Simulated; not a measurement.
The input, for the program:

```yaml
crystal:
  periodic: [false, false, false]
  atoms:
    - {symbol: B, position_ang: [0.000000, 0.000000, 1.071900]}
    - {symbol: Si, position_ang: [0.000000, 0.000000, -0.760700]}
    - {symbol: C, position_ang: [0.000000, 0.000000, -2.560900]}
    - {symbol: H, position_ang: [0.000000, 0.000000, 2.249700]}
basis:
  gaussian: {orbitals: cc-pVDZ}
total_charge: 1
magnetization: {spin_polarized: true, initial_magnetization: 1}
correlation: {method: ccsd_t, electrons: outside_noble_gas}
accuracy: high
```

```sh
$ dft run in.yaml --threads 1 --pin off --events-out ev --progress --plain --max-ram 2393MiB
```

(1) Roughly how long does this take on 1 thread of Arm Neoverse N1, shared host, and how much host memory?

```
1001 factors; integrals over basis functions are off by at most 4.0e-9 eV
mean field evaluation 1: about -9559.7457 eV, gradient 2.1e1 eV
mean field evaluation 2: about -9559.7536 eV, gradient 2.1e1 eV
mean field evaluation 4: about -9563.3695 eV, gradient 3.0e0 eV
mean field evaluation 8: about -9563.7413 eV, gradient 1.3e0 eV
mean field evaluation 16: about -9564.7699 eV, gradient 2.6e-5 eV
mean field evaluation 32: about -9565.9046 eV, gradient 1.3e0 eV
mean field evaluation 64: about -9564.3364 eV, gradient 2.2e-5 eV
mean field evaluation 96: about -9563.6541 eV, gradient 3.1e-1 eV
mean field evaluation 128: about -9563.7511 eV, gradient 6.6e-1 eV
mean field evaluation 160: about -9564.7699 eV, gradient 2.6e-8 eV
...
mean field -9565.98091592 eV, -351.5433146052 hartree, gradient 4.6e-8 eV, S^2 2.531259; 25 other end points of the search recorded, 0 dependent functions left out
determinant -9565.98091592 eV, -351.5433146052 hartree, with singles and doubles -9571.88252316 eV, -351.7601946710 hartree
determinant -9565.18239793 eV, -351.5139696103 hartree, with singles and doubles -9571.63781353 eV, -351.7512017580 hartree
determinant -9564.91214554 eV, -351.5040380182 hartree, with singles and doubles -9571.64733373 eV, -351.7515516190 hartree
determinant -9564.90921702 eV, -351.5039303973 hartree, with singles and doubles -9571.73027840 eV, -351.7545997794 hartree
determinant -9564.76989300 eV, -351.4988103339 hartree, with singles and doubles -9571.75645623 eV, -351.7555617970 hartree
determinant -9564.56544925 eV, -351.4912971647 hartree, with singles and doubles -9571.66951136 eV, -351.7523666320 hartree
determinant -9564.50206490 eV, -351.4889678327 hartree, with singles and doubles -9570.80048132 eV, -351.7204303668 hartree
determinant -9564.33644293 eV, -351.4828813374 hartree, with singles and doubles -9571.11159155 eV, -351.7318634569 hartree
determinant -9564.32619595 eV, -351.4825047681 hartree, with singles and doubles -9570.88930858 eV, -351.7236947086 hartree
determinant -9564.26327646 eV, -351.4801925195 hartree, with singles and doubles -9571.50364617 eV, -351.7462711984 hartree
determinant -9564.24660614 eV, -351.4795798965 hartree, with singles and doubles -9571.60544219 eV, -351.7500121333 hartree
determinant -9563.84392762 eV, -351.4647817338 hartree, with singles and doubles -9570.27848480 eV, -351.7012473485 hartree
determinant -9563.66118200 eV, -351.4580659562 hartree, with singles and doubles -9571.72172451 eV, -351.7542854297 hartree
determinant -9563.37063736 eV, -351.4473886377 hartree, with singles and doubles -9570.13557985 eV, -351.6959956886 hartree
determinant -9563.26061902 eV, -351.4433455381 hartree, with singles and doubles -9570.14958259 eV, -351.6965102798 hartree
determinant -9563.21271564 eV, -351.4415851212 hartree, with singles and doubles -9569.88571397 eV, -351.6868132869 hartree
determinant -9563.15730506 eV, -351.4395488201 hartree, with singles and doubles -9569.40878190 eV, -351.6692863567 hartree
determinant -9565.98091592 eV, -351.5433146052 hartree, with singles and doubles -9571.92276899 eV, -351.7616736781 hartree
determinant -9565.18239793 eV, -351.5139696103 hartree, with singles and doubles -9571.75702268 eV, -351.7555826137 hartree
determinant -9564.91214554 eV, -351.5040380182 hartree, with singles and doubles -9571.78794478 eV, -351.7567189798 hartree
determinant -9564.90921702 eV, -351.5039303973 hartree, with singles and doubles -9571.80784501 eV, -351.7574502997 hartree
determinant -9564.76989300 eV, -351.4988103339 hartree, with singles and doubles -9571.82166281 eV, -351.7579580945 hartree
determinant -9564.56544925 eV, -351.4912971647 hartree, with singles and doubles -9571.73461955 eV, -351.7547593136 hartree
determinant -9564.26327646 eV, -351.4801925195 hartree, with singles and doubles -9571.68274307 eV, -351.7528528884 hartree
determinant -9564.24660614 eV, -351.4795798965 hartree, with singles and doubles -9571.74741520 eV, -351.7552295452 hartree
determinant -9563.66118200 eV, -351.4580659562 hartree, with singles and doubles -9571.72344585 eV, -351.7543486879 hartree
7 core orbitals not correlated: weight in the atoms' cores, before any rotation towards them, 1.000 or more for the frozen orbitals, at most 0.000 for the correlated occupied ones
reference -9564.76989300 eV, -351.4988103339 hartree; 6, 5 occupied and 38, 39 virtual orbitals, 1001 factors
second order -5.47564768 eV of doubles, -0.00000000 eV of singles
...
cycle  12  -7.05176710 eV  change   -1.3e-8 eV  update   8.9e-8
cycle  13  -7.05176720 eV  change   -9.4e-8 eV  update   5.6e-8
cycle  14  -7.05176727 eV  change   -7.2e-8 eV  update   4.6e-8
cycle  15  -7.05176738 eV  change   -1.1e-7 eV  update   3.7e-8
cycle  16  -7.05176743 eV  change   -5.0e-8 eV  update   2.3e-8
cycle  17  -7.05176745 eV  change   -1.7e-8 eV  update   1.2e-8
cycle  18  -7.05176745 eV  change  -8.1e-10 eV  update   4.6e-9
cycle  19  -7.05176745 eV  change   -3.7e-9 eV  update   2.0e-9
cycle  20  -7.05176745 eV  change   -1.2e-9 eV  update   1.1e-9
cycle  21  -7.05176745 eV  change  -5.3e-10 eV  update  6.1e-10
perturbative correction -0.46789121 eV, -0.0171946847 hartree
Total energy: -9572.28955166 eV, -351.7751526925 hartree
```

The T1 diagnostic is 0.081.

Results:

(1) 2 min wall and 0.21 GiB.
